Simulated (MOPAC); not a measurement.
MOPAC input (PM6):

```
PM6 FORCE THERMO(298,298) PRECISE LET CHARGE=-1 GEO-OK AUX(PRECISION=9) THREADS=1
C4H4N

H     0.01100827 1   -0.01125276 1    2.10364683 1
N     0.00547250 1    0.01745656 1    1.11325226 1
C    -0.01645883 1    1.18017727 1    0.25882681 1
C     0.01827793 1   -1.11585642 1    0.28244956 1
C    -0.01697477 1    0.76921687 1   -1.04382735 1
C     0.00452938 1   -0.65583919 1   -1.03995166 1
H    -0.02880814 1    2.14904899 1    0.69697212 1
H     0.03520095 1   -2.10559800 1    0.67095134 1
H     0.00930694 1   -1.26999681 1   -1.90976176 1
```

The planar structure is a saddle point, with one imaginary out-of-plane mode. The zero-point energy leaves that mode out, but the run's thermochemistry counts it as real.

From the last part of the output:

```
     H    9   0.013657   0.010572   4.448393

          HEAT OF FORMATION =      69.417615 KCALS/MOLE

          ZERO POINT ENERGY      39.567 KCAL/MOL

         NOTE: SYSTEM IS NOT A GROUND STATE, THEREFORE ZERO POINT
         ENERGY IS NOT MEANINGFULL. ZERO POINT ENERGY PRINTED
         DOES NOT INCLUDE THE  1 IMAGINARY FREQUENCIES

           NORMAL COORDINATE ANALYSIS (Total motion = 1 Angstrom)

   Root No.       1         2         3         4         5         6         7         8

                 1 A"      2 A"      3 A"      1 A'      4 A"      5 A"      2 A'      6 A"

                -351.6     490.3     540.5     750.2     782.4     795.7     801.6     859.6

           1   -0.0000   -0.0000   -0.0000   -0.0109   -0.0000   -0.0000    0.1254   -0.0000
           2    0.0000    0.0000    0.0000    0.0607    0.0000    0.0000    0.0124    0.0000
           3    0.6875    0.2585    0.0468   -0.0000    0.0693    0.1002    0.0000    0.0269
           4    0.0000   -0.0000   -0.0000   -0.0161   -0.0000   -0.0000    0.1313    0.0000
           5   -0.0000    0.0000    0.0000   -0.0531    0.0000    0.0000   -0.0123   -0.0000
           6   -0.1182    0.0651    0.0115    0.0000    0.0074    0.0121    0.0000   -0.0030
           7   -0.0000    0.0000    0.0000    0.0609   -0.0000    0.0000    0.0114   -0.0000
           8    0.0000   -0.0000   -0.0000   -0.0897    0.0000   -0.0000    0.1152    0.0000
           9    0.0403   -0.0532   -0.0561    0.0000    0.0283   -0.0998   -0.0000    0.0118
          10   -0.0000    0.0000   -0.0000   -0.0736    0.0000    0.0000   -0.0205   -0.0000
          11    0.0000   -0.0000    0.0000   -0.0531   -0.0000   -0.0000   -0.1266    0.0000
          12    0.0401   -0.0739    0.0251   -0.0000   -0.0893   -0.0085    0.0000    0.0446
          13    0.0000   -0.0000   -0.0000    0.1447    0.0000   -0.0000   -0.0525   -0.0000
          14   -0.0000    0.0000    0.0000    0.1099   -0.0000    0.0000    0.0301    0.0000
          15   -0.0047    0.0094    0.1179    0.0000   -0.0034    0.0443   -0.0000    0.0275
          16   -0.0000   -0.0000    0.0000   -0.1010   -0.0000    0.0000   -0.0829    0.0000
          17    0.0000    0.0000   -0.0000    0.1040    0.0000   -0.0000   -0.0114   -0.0000
          18    0.0069    0.0458   -0.0692   -0.0000    0.0015   -0.0186   -0.0000   -0.1083
          19   -0.0000    0.0000    0.0000   -0.0226    0.0000   -0.0000   -0.1063    0.0000
          20    0.0000   -0.0000   -0.0000   -0.1166   -0.0000    0.0000    0.0612   -0.0000
          21    0.0221   -0.1642   -0.2712    0.0000   -0.1117    0.5096   -0.0000   -0.1123
          22   -0.0000    0.0000   -0.0000    0.0274   -0.0000   -0.0000   -0.1164    0.0000
          23    0.0000   -0.0000    0.0000   -0.0898    0.0000    0.0000   -0.0802   -0.0000
          24    0.0144   -0.2357    0.1276    0.0000    0.5124    0.1158   -0.0000   -0.1236
          25    0.0000   -0.0000    0.0000   -0.1399   -0.0000   -0.0000   -0.0047   -0.0000
          26   -0.0000    0.0000   -0.0000    0.0361    0.0000    0.0000    0.0899    0.0000
          27   -0.0658    0.0942   -0.2747   -0.0000    0.1767    0.0910   -0.0000    0.5420

   Root No.       9        10        11        12        13        14        15        16

                 3 A'      4 A'      5 A'      6 A'      7 A'      8 A'      9 A'     10 A'

                1034.6    1087.3    1142.6    1195.9    1243.9    1325.9    1414.5    1427.2

           1   -0.0822   -0.0105    0.0358   -0.0045   -0.0298   -0.0389    0.0325   -0.0415
           2   -0.2094    0.1108    0.0660   -0.1340    0.3523    0.2238    0.0167   -0.3551
           3    0.0000   -0.0000   -0.0000    0.0000   -0.0000   -0.0000    0.0000    0.0000
           4   -0.0854   -0.0122    0.0355   -0.0041   -0.0379   -0.0405    0.0188   -0.0369
           5   -0.0424    0.0217    0.0096   -0.0178    0.0338   -0.0084    0.0356    0.1268
           6   -0.0000   -0.0000    0.0000    0.0000   -0.0000   -0.0000   -0.0000   -0.0000
           7    0.0982    0.0091   -0.0254   -0.0191   -0.0268    0.0500    0.0830   -0.0475
           8    0.0886   -0.0356   -0.0124    0.0007   -0.0015    0.0198   -0.0962   -0.0000
           9   -0.0000    0.0000   -0.0000   -0.0000   -0.0000    0.0000    0.0000   -0.0000
          10    0.0216   -0.0038   -0.0126    0.0192    0.0398    0.0138    0.1423    0.0619
          11   -0.0091   -0.0367   -0.0003   -0.0159   -0.0560   -0.0557    0.0424   -0.0977
          12    0.0000    0.0000   -0.0000    0.0000    0.0000    0.0000    0.0000    0.0000
          13   -0.0150   -0.0224   -0.0247   -0.0013    0.0074   -0.0347   -0.1036    0.0654
          14   -0.0018   -0.0294   -0.0437    0.0364    0.0781   -0.0336    0.0182   -0.0430
          15    0.0000    0.0000    0.0000   -0.0000   -0.0000    0.0000   -0.0000    0.0000
          16   -0.0310   -0.0038   -0.0100    0.0055    0.0079    0.0540   -0.1278   -0.0200
          17   -0.0123    0.0333    0.0563    0.0039   -0.0778    0.0743   -0.0037    0.0310
          18   -0.0000   -0.0000   -0.0000    0.0000    0.0000   -0.0000   -0.0000   -0.0000
          19    0.1127    0.2424    0.1822    0.3286    0.0638   -0.1094   -0.0348   -0.1283
          20    0.0836    0.0624    0.0707    0.1400    0.0452   -0.0451   -0.1366   -0.0168
          21    0.0000    0.0000    0.0000    0.0000    0.0000   -0.0000    0.0000   -0.0000
          22    0.2568   -0.0474    0.3091   -0.2199    0.1509   -0.1760   -0.0421    0.0074
          23   -0.1156   -0.0095   -0.1232    0.0799   -0.1023    0.0307    0.1202   -0.0538
          24    0.0000   -0.0000    0.0000   -0.0000    0.0000   -0.0000   -0.0000    0.0000
          25    0.0191    0.2344   -0.1541   -0.0987    0.0045   -0.1035   -0.1436   -0.0388
          26    0.0501    0.3498   -0.1450   -0.1376   -0.0829   -0.1511   -0.0277   -0.0289
          27   -0.0000   -0.0000    0.0000    0.0000    0.0000    0.0000   -0.0000    0.0000

   Root No.      17        18        19        20        21

                11 A'     12 A'     13 A'     14 A'     15 A'

                1512.9    2794.2    2799.9    2805.8    2872.2

           1   -0.0077    0.0025   -0.0001   -0.0488    0.8048
           2    0.2584   -0.0007   -0.0009    0.0000   -0.0107
           3   -0.0000    0.0000    0.0000   -0.0000    0.0000
           4   -0.0149   -0.0001   -0.0004    0.0020   -0.0563
           5   -0.0651   -0.0045   -0.0016    0.0000    0.0006
           6    0.0000    0.0000    0.0000   -0.0000   -0.0000
           7   -0.0722    0.0092    0.0146   -0.0070   -0.0022
           8    0.0638   -0.0184   -0.0331    0.0173    0.0040
           9   -0.0000    0.0000    0.0000   -0.0000   -0.0000
          10    0.0924   -0.0137    0.0029   -0.0095   -0.0042
          11    0.0327   -0.0266    0.0037   -0.0266   -0.0043
          12    0.0000   -0.0000   -0.0000    0.0000   -0.0000
          13    0.0886   -0.0007    0.0008    0.0013    0.0003
          14   -0.0794    0.0012   -0.0024    0.0008   -0.0008
          15    0.0000    0.0000    0.0000    0.0000    0.0000
          16   -0.0823   -0.0163    0.0256    0.0201    0.0051
          17    0.0164    0.0092   -0.0176   -0.0159   -0.0020
          18   -0.0000   -0.0000    0.0000    0.0000    0.0000
          19   -0.0014   -0.0992   -0.1716    0.0837    0.0100
          20    0.0792    0.2496    0.4286   -0.2086   -0.0311
          21   -0.0000   -0.0000   -0.0000    0.0000    0.0000
          22   -0.0721    0.1521   -0.0225    0.1297    0.0148
          23    0.0933    0.3744   -0.0552    0.3157    0.0424
          24   -0.0000   -0.0000    0.0000   -0.0000   -0.0000
          25   -0.0267    0.2014   -0.3236   -0.2492   -0.0352
          26    0.0756   -0.1476    0.2380    0.1829    0.0269
          27   -0.0000    0.0000   -0.0000   -0.0000   -0.0000

           MASS-WEIGHTED COORDINATE ANALYSIS (NORMAL COORDINATES)

   Root No.       1         2         3         4         5         6         7         8

                 1 A"      2 A"      3 A"      1 A'      4 A"      5 A"      2 A'      6 A"

                -351.6     490.3     540.5     750.2     782.4     795.7     801.6     859.6

           1   -0.0000   -0.0000   -0.0000   -0.0111   -0.0000   -0.0000    0.1417   -0.0000
           2    0.0000    0.0000    0.0000    0.0616    0.0000    0.0000    0.0140    0.0000
           3    0.8152    0.4420    0.0709   -0.0000    0.1074    0.1510    0.0000    0.0381
           4    0.0000   -0.0000   -0.0000   -0.0609   -0.0000   -0.0000    0.5529    0.0000
           5   -0.0000    0.0000    0.0000   -0.2006    0.0000    0.0000   -0.0518   -0.0000
           6   -0.5225    0.4148    0.0650    0.0000    0.0429    0.0679    0.0000   -0.0160
           7   -0.0000    0.0000    0.0000    0.2132   -0.0000    0.0000    0.0445   -0.0000
           8    0.0000   -0.0000   -0.0000   -0.3140    0.0000   -0.0000    0.4493    0.0000
           9    0.1648   -0.3140   -0.2927    0.0000    0.1513   -0.5190   -0.0000    0.0576
          10   -0.0000    0.0000   -0.0000   -0.2575    0.0000    0.0000   -0.0799   -0.0000
          11    0.0000   -0.0000    0.0000   -0.1859   -0.0000   -0.0000   -0.4937    0.0000
          12    0.1642   -0.4365    0.1309   -0.0000   -0.4775   -0.0444    0.0000    0.2186
          13    0.0000   -0.0000   -0.0000    0.5066    0.0000   -0.0000   -0.2048   -0.0000
          14   -0.0000    0.0000    0.0000    0.3846   -0.0000    0.0000    0.1175    0.0000
          15   -0.0192    0.0556    0.6158    0.0000   -0.0182    0.2306   -0.0000    0.1347
          16   -0.0000   -0.0000    0.0000   -0.3536   -0.0000    0.0000   -0.3234    0.0000
          17    0.0000    0.0000   -0.0000    0.3641    0.0000   -0.0000   -0.0445   -0.0000
          18    0.0284    0.2705   -0.3613   -0.0000    0.0079   -0.0970   -0.0000   -0.5305
          19   -0.0000    0.0000    0.0000   -0.0229    0.0000   -0.0000   -0.1201    0.0000
          20    0.0000   -0.0000   -0.0000   -0.1182   -0.0000    0.0000    0.0692   -0.0000
          21    0.0262   -0.2808   -0.4102    0.0000   -0.1731    0.7678   -0.0000   -0.1594
          22   -0.0000    0.0000   -0.0000    0.0278   -0.0000   -0.0000   -0.1315    0.0000
          23    0.0000   -0.0000    0.0000   -0.0910    0.0000    0.0000   -0.0906   -0.0000
          24    0.0171   -0.4030    0.1930    0.0000    0.7940    0.1744   -0.0000   -0.1754
          25    0.0000   -0.0000    0.0000   -0.1418   -0.0000   -0.0000   -0.0053   -0.0000
          26   -0.0000    0.0000   -0.0000    0.0366    0.0000    0.0000    0.1016    0.0000
          27   -0.0780    0.1611   -0.4156   -0.0000    0.2738    0.1371   -0.0000    0.7690
```

The dipole moment of an ion depends on the origin.
